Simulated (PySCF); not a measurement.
Job for PySCF: R-BP86/6-31G* on CF4 (SMILES FC(F)(F)F), a point of a bond scan (R = 1.790 Å).

```python
from pyscf import gto, scf, dft, mp
from pyscf.data.elements import chemcore

mol = gto.M(
    atom='''
    F    -0.06868766   -1.39814624   -1.11582924
    C     0.00000000    0.00000000   -0.00000000
    F    -0.13658898    1.12376048   -0.69055263
    F    -0.97996452   -0.09483379    0.88827541
    F     1.16743325    0.00673719    0.62881741
    ''',
    basis='6-31g*',
    cart=True,
    charge=0, spin=0, verbose=3, max_memory=1800)
mf = dft.RKS(mol, xc='b88,p86')
mf.conv_tol = 1e-8
mf.max_cycle = 100
mf.kernel()
if not mf.converged:
    mf = mf.newton().run(mf.mo_coeff, mf.mo_occ)
```

It printed:

```
converged SCF energy = -437.413696415462
```

The run converged.

Cost: roughly 5 core-seconds.
